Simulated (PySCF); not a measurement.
Structure problem from calculated spectra and properties.

Formula: C4H9P.

| Item | Value |
| --- | --- |
| UV, strongest line | among the 8 lowest singlet transitions: S3 at 6.79 eV (183 nm, f = 0.085) [TDDFT PBE0/def2-SVPD] |
| 13C NMR | chemical shifts (computed TMS as zero) by class: 42.4 (1 C), 28.2 (1 C), 25.9 (2 C) ppm [GIAO PBE0/pcSseg-1] |
| Dipole | 1.51 D [PBE0/def2-SVPD] |
| XPS | P2p3/2 136.0, C1s 290.2 (×2), C1s 290.4, C1s 290.7, P1s 2149.6 eV [ΔSCF SCAN, pcX-2 on the ionised atom, pcseg-1 elsewhere, spin-free X2C, 2p3/2 from a spin–orbit splitting computed afterwards within the 2p shell] |
| Rotational structure | rotational constants A, B, C: 8.923, 2.799, 2.356 GHz [GFN2-xTB] |
| 1H NMR | chemical shifts (computed TMS as zero) by class: 4.05 (1 H), 3.10 (1 H), 1.94 (2 H), 1.57 (2 H), 1.11 (3 H) ppm [GIAO PBE0/pcSseg-1] |

Electronic properties: PySCF, gas phase, density fitting. Levels stand in brackets. One conformer (not necessarily the lowest) at the GFN2-xTB geometry, without solvent, vibrations or thermal averaging. NMR classes are plain means over equivalent atoms (diastereotopic ones count apart unless rotation or inversion swaps them), as if these changed places fast.

**Question.** What is the compound? Reason from the data.

**Answer.** Numbering: `[CH3:1][CH:2]1[CH2:3][PH:4][CH2:5]1`. 4 carbons fall into 3 classes; from least to most shielded: four-membered-ring carbon [C2] (42.4 ppm), methyl carbon [C1] (28.2 ppm), ring sp3 carbon bound to phosphorus [C3/C5] (25.9 ppm, 2 C). Hydrogen classes from least to most shielded: 1 H on a phosphine phosphorus, P4 (4.05 ppm), 1 H on a four-membered-ring carbon, C2 (3.10 ppm), 2 H on 2 like atoms (sp3 carbon bound to phosphorus), C3/C5 (1.94 ppm), 2 H on 2 like atoms (sp3 carbon bound to phosphorus), C3/C5 (1.57 ppm), 3 H on a methyl carbon, C1 (1.11 ppm). The core levels belong to: P2p3/2 136.0 eV, phosphine phosphorus [P4]; C1s 290.2 eV, sp3 carbon bound to phosphorus [C3/C5]; C1s 290.4 eV, methyl carbon [C1]; C1s 290.7 eV, four-membered-ring carbon [C2]; P1s 2149.6 eV, phosphine phosphorus [P4]. The optimised geometry has point group Cs and is an asymmetric top. Structure: `CC1CPC1`. Computed isomers that give other values at the same levels: `C=CP(C)C` (13C chemical shifts (computed TMS as zero) by class: 155.5 (1 C), 125.1 (1 C), 16.8 (2 C) ppm); `C=CPCC` (13C chemical shifts (computed TMS as zero) by class: 146.5 (1 C), 128.2 (1 C), 23.7 (1 C), 14.2 (1 C) ppm); `C=CCPC` (13C chemical shifts (computed TMS as zero) by class: 142.7 (1 C), 121.0 (1 C), 31.9 (1 C), 3.9 (1 C) ppm). The assignments are read from this structure; whether some other isomer fits the data as well wasn't checked.

Timing: 6 timed runs behind this (inputs of 14 atoms) took 13 to 50 s of wall time each (median 23 s), on one thread of Arm Neoverse V1 or Arm Neoverse V2 (where recorded). For example: TDDFT PBE0/def2-SVPD, 15 s; PBE0/pcSseg-1 NMR shielding (4 runs), 13 to 50 s each. This isn't a like-for-like benchmark. Some hosts were shared with other jobs, which can slow a run.
